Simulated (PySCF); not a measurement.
# SiH2S (SMILES [SiH]S): PBE0/STO-6G

What is the energy change on altering one bond length of SiH2S at PBE0/STO-6G? The job is set up through a Python script.

Program for the calculation: PySCF 2.14.0.

10 further runs of the same task are left out: 1 that didn't finish, 9 set aside as unsound or not needed.

**1. The molecule**

SiH2S: 4 atoms, total charge 0, spin state singlet. SMILES: `[SiH]S`. The coordinates come from a PBE0-D4/def2-TZVP relaxation.

Bond lengths: Si1–S2 2.115 Å, Si1–H3 1.525 Å, S2–H4 1.346 Å. Angles: Si1–S2–H4 97.5°, S2–Si1–H3 89.3°.

**2. A single-point energy at PBE0/STO-6G**

The input, run.py:

```python
from pyscf import gto, dft

mol = gto.M(
    atom='''
Si    -0.496620    -2.030322     0.304435
S      0.359993     1.811869    -0.390417
H      1.922796    -2.250286     1.854577
H     -1.681289     2.354599    -1.806956
''',
    basis='sto-6g',
    unit='bohr',
    spin=0,
    max_memory=1860,
    verbose=3,
)

mf = dft.RKS(mol)
mf.xc = 'pbe0'
mf.conv_tol = 1e-10
mf.grids.level = 5
mf.kernel()
if not mf.converged:
    mf = mf.newton().run(mf.mo_coeff, mf.mo_occ)

etot = mf.e_tot
print(f'total energy: {etot:.8f} hartree')
```

Run with:

```sh
$ OMP_NUM_THREADS=1 python run.py
```

Standard output:

```text
converged SCF energy = -686.121099942981
total energy: -686.12109994 hartree
```

It took 4.8 s on 1 thread of Intel Xeon Platinum 8259CL at 2.50GHz (Skylake/Cascade Lake), shared host; peak memory 0.2 GiB.

**3. The distorted shape, same level**

The input, calc.py:

```python
from pyscf import gto, dft

molecule = gto.M(
    atom='Si -1.799170 -0.934719 -0.823266; S -1.345870 1.098481 -1.190966; H 1.017500 -1.190800 0.981400; H -2.426070 1.385681 -1.940566',
    max_memory=1860,
    spin=0,
    basis='sto-6g',
    verbose=3,
)

ks = dft.RKS(molecule)
ks.xc = 'pbe0'
ks.grids.level = 5
ks.conv_tol = 1e-10
ks.kernel()
if not ks.converged:
    ks = ks.newton().run(ks.mo_coeff, ks.mo_occ)

e_tot = ks.e_tot
print('Final energy', e_tot)
```

Run with:

```sh
$ OMP_NUM_THREADS=1 python calc.py
```

Standard output:

```text
converged SCF energy = -685.891897002059
Final energy -685.8918970020587
```

It took 9.3 s on 1 thread of Intel Xeon Platinum 8259CL at 2.50GHz (Skylake/Cascade Lake), shared host; peak memory 0.2 GiB.

**4. Outcome**

At PBE0/STO-6G:

| quantity | value |
| --- | --- |
| first shape: total energy | -686.12110 Eh |
| first shape: dipole moment | 0.88 D |
| first shape: HOMO energy | -3.37 eV |
| first shape: LUMO energy | 1.87 eV |
| first shape: HOMO–LUMO gap | 5.24 eV |
| distorted shape: total energy | -685.89190 Eh |
| distorted shape: dipole moment | 4.34 D |
| distorted shape: HOMO energy | -1.20 eV |
| distorted shape: LUMO energy | 0.84 eV |
| distorted shape: HOMO–LUMO gap | 2.05 eV |
| energy change with the Si1–H3 bond stretched from 1.525 to 3.355 Å | 6.237 eV |

What this shows: One bond (distorted shape) is far stretched, which a spin-restricted single reference describes badly; a broken-symmetry solution may lie lower. With the Si1–H3 bond stretched from 1.525 to 3.355 Å the energy rises by 6.24 eV (602 kJ/mol). The first shape isn't relaxed at this level, so the change isn't measured from a minimum. A restricted reference can't describe the breaking bond well at this length. The minimal basis adds a large error of its own. Mulliken charges (first shape) run from -0.19 on H3 to +0.27 on Si1; they depend strongly on the basis. Mulliken charges (distorted shape) run from -0.24 on H3 to +0.29 on Si1.
